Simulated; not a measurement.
# Molecular dynamics of BH₆N₂

The input (input.yaml):

```yaml
crystal:
  periodic: [false, false, false]
  atoms:
    - { symbol: B, position_ang: [0.00474, -0.019929, -0.142544] }
    - { symbol: H, position_ang: [-0.004399, -0.465703, 1.378086] }
    - { symbol: "N", position_ang: [1.257281, 0.104756, -0.761077] }
    - { symbol: H, position_ang: [2.112542, -0.062186, -0.275353] }
    - { symbol: H, position_ang: [1.38979, 0.390549, -1.710932] }
    - { symbol: "N", position_ang: [-1.25076, 0.20695, -0.723357] }
    - { symbol: H, position_ang: [-2.099641, 0.087281, -0.213354] }
    - { symbol: H, position_ang: [-1.38983, 0.482983, -1.674682] }
    - { symbol: H, position_ang: [-0.019724, -0.724702, 2.253215] }
magnetization:
  spin_polarized: true
  initial_magnetization: 1
basis:
  gaussian: { orbitals: def2-SVP }
hamiltonian:
  xc: hf
md:
  timestep: 0.5
  n_steps: 200
  ensemble: nve
  temperature: 300.0
  initial_velocities: maxwell_boltzmann
  seed: 6288
```

Launched with:

```bash
$ dft run input.yaml --threads 1 --pin off --max-ram 2048MiB --backend cpu --events-out ev --progress --plain --runs-dir out
```

It starts at the highest image of a converged band, a first-order saddle point between two minima.

Output, in part (one step line in 3, the closing report, with atoms numbered from 0):

```
md step     0: t =     0.00 fs  T =   300.0 K  F+E_penalty+E_count = -3726.35881928 eV  E_kin = 0.271446 eV  conserved = -3726.08737328 eV  (30 SCF iters)
md step     3: t =     1.50 fs  T =   191.6 K  F+E_penalty+E_count = -3726.25758954 eV  E_kin = 0.173322 eV  conserved = -3726.08426752 eV  (28 SCF iters)
md step     6: t =     3.00 fs  T =   182.5 K  F+E_penalty+E_count = -3726.24994491 eV  E_kin = 0.165126 eV  conserved = -3726.08481841 eV  (28 SCF iters)
md step     9: t =     4.50 fs  T =   242.8 K  F+E_penalty+E_count = -3726.30594945 eV  E_kin = 0.219656 eV  conserved = -3726.08629316 eV  (28 SCF iters)
md step    12: t =     6.00 fs  T =   223.2 K  F+E_penalty+E_count = -3726.28491679 eV  E_kin = 0.201940 eV  conserved = -3726.08297691 eV  (27 SCF iters)
md step    15: t =     7.50 fs  T =   501.8 K  F+E_penalty+E_count = -3726.53895145 eV  E_kin = 0.454079 eV  conserved = -3726.08487242 eV  (28 SCF iters)
md step    18: t =     9.00 fs  T =   834.1 K  F+E_penalty+E_count = -3726.84625070 eV  E_kin = 0.754697 eV  conserved = -3726.09155355 eV  (27 SCF iters)
md step    21: t =    10.50 fs  T =   540.0 K  F+E_penalty+E_count = -3726.57572923 eV  E_kin = 0.488615 eV  conserved = -3726.08711473 eV  (36 SCF iters)
md step    24: t =    12.00 fs  T =   415.1 K  F+E_penalty+E_count = -3726.45736863 eV  E_kin = 0.375616 eV  conserved = -3726.08175275 eV  (26 SCF iters)
md step    27: t =    13.50 fs  T =   933.2 K  F+E_penalty+E_count = -3726.93718106 eV  E_kin = 0.844364 eV  conserved = -3726.09281698 eV  (26 SCF iters)
md step    30: t =    15.00 fs  T =   896.2 K  F+E_penalty+E_count = -3726.89726068 eV  E_kin = 0.810864 eV  conserved = -3726.08639708 eV  (27 SCF iters)
md step    33: t =    16.50 fs  T =   730.9 K  F+E_penalty+E_count = -3726.74741260 eV  E_kin = 0.661357 eV  conserved = -3726.08605602 eV  (27 SCF iters)
md step    36: t =    18.00 fs  T =   605.1 K  F+E_penalty+E_count = -3726.63205660 eV  E_kin = 0.547502 eV  conserved = -3726.08455485 eV  (29 SCF iters)
md step    39: t =    19.50 fs  T =   719.5 K  F+E_penalty+E_count = -3726.73448144 eV  E_kin = 0.651008 eV  conserved = -3726.08347323 eV  (27 SCF iters)
md step    42: t =    21.00 fs  T =  1138.1 K  F+E_penalty+E_count = -3727.11865248 eV  E_kin = 1.029776 eV  conserved = -3726.08887690 eV  (27 SCF iters)
md step    45: t =    22.50 fs  T =  1182.1 K  F+E_penalty+E_count = -3727.16077827 eV  E_kin = 1.069545 eV  conserved = -3726.09123349 eV  (25 SCF iters)
md step    48: t =    24.00 fs  T =   734.5 K  F+E_penalty+E_count = -3726.74696486 eV  E_kin = 0.664633 eV  conserved = -3726.08233139 eV  (37 SCF iters)
md step    51: t =    25.50 fs  T =   886.2 K  F+E_penalty+E_count = -3726.88886455 eV  E_kin = 0.801881 eV  conserved = -3726.08698400 eV  (25 SCF iters)
md step    54: t =    27.00 fs  T =  1194.6 K  F+E_penalty+E_count = -3727.17103773 eV  E_kin = 1.080893 eV  conserved = -3726.09014438 eV  (24 SCF iters)
md step    57: t =    28.50 fs  T =  1065.7 K  F+E_penalty+E_count = -3727.05077377 eV  E_kin = 0.964271 eV  conserved = -3726.08650277 eV  (24 SCF iters)
md step    60: t =    30.00 fs  T =   837.0 K  F+E_penalty+E_count = -3726.84329384 eV  E_kin = 0.757377 eV  conserved = -3726.08591643 eV  (27 SCF iters)
md step    63: t =    31.50 fs  T =   658.2 K  F+E_penalty+E_count = -3726.67862543 eV  E_kin = 0.595531 eV  conserved = -3726.08309424 eV  (27 SCF iters)
md step    66: t =    33.00 fs  T =   870.0 K  F+E_penalty+E_count = -3726.87189758 eV  E_kin = 0.787209 eV  conserved = -3726.08468885 eV  (26 SCF iters)
md step    69: t =    34.50 fs  T =  1237.1 K  F+E_penalty+E_count = -3727.20926044 eV  E_kin = 1.119395 eV  conserved = -3726.08986530 eV  (24 SCF iters)
md step    72: t =    36.00 fs  T =  1132.1 K  F+E_penalty+E_count = -3727.11387543 eV  E_kin = 1.024371 eV  conserved = -3726.08950395 eV  (24 SCF iters)
md step    75: t =    37.50 fs  T =   806.2 K  F+E_penalty+E_count = -3726.81122039 eV  E_kin = 0.729424 eV  conserved = -3726.08179612 eV  (25 SCF iters)
md step    78: t =    39.00 fs  T =  1091.1 K  F+E_penalty+E_count = -3727.07696442 eV  E_kin = 0.987240 eV  conserved = -3726.08972448 eV  (34 SCF iters)
md step    81: t =    40.50 fs  T =  1212.7 K  F+E_penalty+E_count = -3727.18586219 eV  E_kin = 1.097292 eV  conserved = -3726.08857046 eV  (24 SCF iters)
md step    84: t =    42.00 fs  T =   994.7 K  F+E_penalty+E_count = -3726.98651232 eV  E_kin = 0.900008 eV  conserved = -3726.08650405 eV  (24 SCF iters)
md step    87: t =    43.50 fs  T =   713.2 K  F+E_penalty+E_count = -3726.72999447 eV  E_kin = 0.645334 eV  conserved = -3726.08466013 eV  (26 SCF iters)
md step    90: t =    45.00 fs  T =   656.8 K  F+E_penalty+E_count = -3726.67723119 eV  E_kin = 0.594249 eV  conserved = -3726.08298246 eV  (26 SCF iters)
md step    93: t =    46.50 fs  T =   995.8 K  F+E_penalty+E_count = -3726.98770211 eV  E_kin = 0.900988 eV  conserved = -3726.08671441 eV  (25 SCF iters)
md step    96: t =    48.00 fs  T =  1246.8 K  F+E_penalty+E_count = -3727.21812697 eV  E_kin = 1.128129 eV  conserved = -3726.08999769 eV  (24 SCF iters)
md step    99: t =    49.50 fs  T =  1015.3 K  F+E_penalty+E_count = -3727.00652285 eV  E_kin = 0.918625 eV  conserved = -3726.08789761 eV  (24 SCF iters)
md step   102: t =    51.00 fs  T =   798.6 K  F+E_penalty+E_count = -3726.80489409 eV  E_kin = 0.722570 eV  conserved = -3726.08232410 eV  (24 SCF iters)
md step   105: t =    52.50 fs  T =  1128.9 K  F+E_penalty+E_count = -3727.11172477 eV  E_kin = 1.021421 eV  conserved = -3726.09030425 eV  (24 SCF iters)
md step   108: t =    54.00 fs  T =  1165.0 K  F+E_penalty+E_count = -3727.14222872 eV  E_kin = 1.054119 eV  conserved = -3726.08810975 eV  (24 SCF iters)
md step   111: t =    55.50 fs  T =   916.0 K  F+E_penalty+E_count = -3726.91479830 eV  E_kin = 0.828807 eV  conserved = -3726.08599176 eV  (25 SCF iters)
md step   114: t =    57.00 fs  T =   681.7 K  F+E_penalty+E_count = -3726.70058367 eV  E_kin = 0.616821 eV  conserved = -3726.08376243 eV  (26 SCF iters)
md step   117: t =    58.50 fs  T =   767.1 K  F+E_penalty+E_count = -3726.77837230 eV  E_kin = 0.694077 eV  conserved = -3726.08429480 eV  (25 SCF iters)
md step   120: t =    60.00 fs  T =  1084.4 K  F+E_penalty+E_count = -3727.06881308 eV  E_kin = 0.981201 eV  conserved = -3726.08761234 eV  (24 SCF iters)
md step   123: t =    61.50 fs  T =  1192.1 K  F+E_penalty+E_count = -3727.16887792 eV  E_kin = 1.078653 eV  conserved = -3726.09022540 eV  (24 SCF iters)
md step   126: t =    63.00 fs  T =   854.3 K  F+E_penalty+E_count = -3726.85882611 eV  E_kin = 0.772981 eV  conserved = -3726.08584472 eV  (24 SCF iters)
md step   129: t =    64.50 fs  T =   808.0 K  F+E_penalty+E_count = -3726.81475008 eV  E_kin = 0.731090 eV  conserved = -3726.08365988 eV  (25 SCF iters)
md step   132: t =    66.00 fs  T =  1229.5 K  F+E_penalty+E_count = -3727.20343572 eV  E_kin = 1.112451 eV  conserved = -3726.09098508 eV  (24 SCF iters)
md step   135: t =    67.50 fs  T =  1184.8 K  F+E_penalty+E_count = -3727.15995791 eV  E_kin = 1.071997 eV  conserved = -3726.08796087 eV  (35 SCF iters)
md step   138: t =    69.00 fs  T =   866.7 K  F+E_penalty+E_count = -3726.86917206 eV  E_kin = 0.784197 eV  conserved = -3726.08497531 eV  (25 SCF iters)
md step   141: t =    70.50 fs  T =   695.2 K  F+E_penalty+E_count = -3726.71287121 eV  E_kin = 0.629019 eV  conserved = -3726.08385248 eV  (26 SCF iters)
md step   144: t =    72.00 fs  T =   842.7 K  F+E_penalty+E_count = -3726.84734569 eV  E_kin = 0.762459 eV  conserved = -3726.08488662 eV  (26 SCF iters)
md step   147: t =    73.50 fs  T =  1148.6 K  F+E_penalty+E_count = -3727.12709575 eV  E_kin = 1.039311 eV  conserved = -3726.08778463 eV  (24 SCF iters)
md step   150: t =    75.00 fs  T =  1197.7 K  F+E_penalty+E_count = -3727.17499779 eV  E_kin = 1.083722 eV  conserved = -3726.09127552 eV  (24 SCF iters)
md step   153: t =    76.50 fs  T =   791.5 K  F+E_penalty+E_count = -3726.79870633 eV  E_kin = 0.716139 eV  conserved = -3726.08256756 eV  (24 SCF iters)
md step   156: t =    78.00 fs  T =   956.6 K  F+E_penalty+E_count = -3726.95260334 eV  E_kin = 0.865533 eV  conserved = -3726.08707045 eV  (25 SCF iters)
md step   159: t =    79.50 fs  T =  1265.5 K  F+E_penalty+E_count = -3727.23615727 eV  E_kin = 1.145063 eV  conserved = -3726.09109382 eV  (24 SCF iters)
md step   162: t =    81.00 fs  T =  1014.7 K  F+E_penalty+E_count = -3727.00409911 eV  E_kin = 0.918100 eV  conserved = -3726.08599880 eV  (24 SCF iters)
md step   165: t =    82.50 fs  T =   722.1 K  F+E_penalty+E_count = -3726.73754112 eV  E_kin = 0.653338 eV  conserved = -3726.08420333 eV  (26 SCF iters)
md step   168: t =    84.00 fs  T =   689.8 K  F+E_penalty+E_count = -3726.70842454 eV  E_kin = 0.624109 eV  conserved = -3726.08431526 eV  (25 SCF iters)
md step   171: t =    85.50 fs  T =   909.3 K  F+E_penalty+E_count = -3726.90791098 eV  E_kin = 0.822794 eV  conserved = -3726.08511718 eV  (24 SCF iters)
md step   174: t =    87.00 fs  T =  1233.5 K  F+E_penalty+E_count = -3727.20493175 eV  E_kin = 1.116057 eV  conserved = -3726.08887441 eV  (24 SCF iters)
md step   177: t =    88.50 fs  T =  1163.1 K  F+E_penalty+E_count = -3727.14360329 eV  E_kin = 1.052379 eV  conserved = -3726.09122388 eV  (24 SCF iters)
md step   180: t =    90.00 fs  T =   713.7 K  F+E_penalty+E_count = -3726.72607277 eV  E_kin = 0.645767 eV  conserved = -3726.08030555 eV  (25 SCF iters)
md step   183: t =    91.50 fs  T =  1006.7 K  F+E_penalty+E_count = -3726.99995674 eV  E_kin = 0.910905 eV  conserved = -3726.08905161 eV  (25 SCF iters)
md step   186: t =    93.00 fs  T =  1203.2 K  F+E_penalty+E_count = -3727.17852722 eV  E_kin = 1.088656 eV  conserved = -3726.08987128 eV  (24 SCF iters)
md step   189: t =    94.50 fs  T =   933.5 K  F+E_penalty+E_count = -3726.92956312 eV  E_kin = 0.844608 eV  conserved = -3726.08495538 eV  (24 SCF iters)
md step   192: t =    96.00 fs  T =   753.9 K  F+E_penalty+E_count = -3726.76703603 eV  E_kin = 0.682159 eV  conserved = -3726.08487657 eV  (26 SCF iters)
md step   195: t =    97.50 fs  T =   762.1 K  F+E_penalty+E_count = -3726.77422774 eV  E_kin = 0.689585 eV  conserved = -3726.08464251 eV  (26 SCF iters)
md step   198: t =    99.00 fs  T =   974.5 K  F+E_penalty+E_count = -3726.96697970 eV  E_kin = 0.881790 eV  conserved = -3726.08518930 eV  (25 SCF iters)
md step   200: t =   100.00 fs  T =  1188.1 K  F+E_penalty+E_count = -3727.16353453 eV  E_kin = 1.075022 eV  conserved = -3726.08851265 eV  (35 SCF iters)
Total energy: -3727.16353453 eV, -136.9707335317 hartree
Atom 0 at     0.074910     0.376444    -0.302886 Å, force    -0.810269     1.352762     2.007636 eV/Å
Atom 1 at     0.183012     0.939070     0.830308 Å, force    -0.247746    -0.786143    -0.956580 eV/Å
Atom 2 at     1.263136     0.102230    -0.961165 Å, force     1.975772     0.064222     0.432983 eV/Å
Atom 3 at     2.195759     0.254192    -0.557033 Å, force    -1.448947    -0.113059    -0.498835 eV/Å
Atom 4 at     1.288263    -0.131923    -1.915224 Å, force     0.162597    -0.407878    -0.861448 eV/Å
Atom 5 at    -1.230333     0.171277    -0.823169 Å, force     0.359724     0.524199     1.288651 eV/Å
Atom 6 at    -2.038113     0.443978    -0.258269 Å, force     0.749336    -0.500666    -1.154510 eV/Å
Atom 7 at    -1.341095    -0.203189    -1.733824 Å, force    -0.740466    -0.133437    -0.257896 eV/Å
Atom 8 at    -1.416818    -5.313883     9.277930 Å, force     0.000000     0.000000    -0.000000 eV/Å
Dipole moment:     0.019385    -0.081857    -0.309600 e Å
```

All steps were run. The conserved energy stayed within 0.83 meV per atom of its start (net change -0.13 meV per atom), so the integration is sound. The kinetic energy rose, since the run started high on the potential surface and went downhill. It ends in pieces (BH5N2 + H), so much of that is their flight and rotation, not heat. A run of 0.1 ps of so small a system gives no equilibrium averages.

Between its relaxed ends the band would form H2–H9 and break B1–H2. These pairs go: H2–H9 0.91 → 10.63 Å, B1–H2 1.58 → 1.27 Å. In the last frame they stand as before the step (other bonds may differ from the relaxed reactants and products). These pairs come and go: their bonding changes 15 times, last at 98 of 100 fs, so the outcome isn't settled. It ends as BH5N2 + H. Pairs count as bonded within 1.25 times the sum of covalent radii (0.12 Å more for H–H).

Last frame:

```xyz
9
Properties=species:S:1:pos:R:3
B 0.075 0.376 -0.303
H 0.183 0.939 0.830
N 1.263 0.102 -0.961
H 2.196 0.254 -0.557
H 1.288 -0.132 -1.915
N -1.230 0.171 -0.823
H -2.038 0.444 -0.258
H -1.341 -0.203 -1.734
H -1.417 -5.314 9.278
```

Run time: 2.9 min on 1 thread of Arm Neoverse V1, with other jobs on the host, peak memory 0.13 GiB.
